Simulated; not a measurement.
Input file for the program: R-revPBE/def2-TZVPPD on NH3 (SMILES N) with ghost functions. Files ending in .json are basis or fitting sets from the Basis Set Exchange.

Input:
```yaml
crystal:
  periodic: [false, false, false]
  atoms:
    - {symbol: N, position_ang: [0.01650301, 0.00067770, 0.62235179]}
    - {symbol: H, position_ang: [-0.30499019, -0.92669669, 0.36976459]}
    - {symbol: H, position_ang: [-0.77807602, 0.63016042, 0.63148065]}
    - {symbol: H, position_ang: [0.67795129, 0.32053403, -0.07512107]}
basis:
  gaussian:
    orbitals: def2-TZVPPD.json
    ghost_atoms:
      - {symbol: O, position_ang: [-0.22253875, 0.94552818, 3.55411665]}
      - {symbol: S, position_ang: [0.63944537, -0.14474379, 3.16197660]}
      - {symbol: O, position_ang: [0.12809542, -1.48524251, 3.32621165]}
hamiltonian:
  xc: {name: revPBE}
scf: {lower_state_search: off}
```

Question: Predict the final total energy.

Answer: -56.5696 hartree.
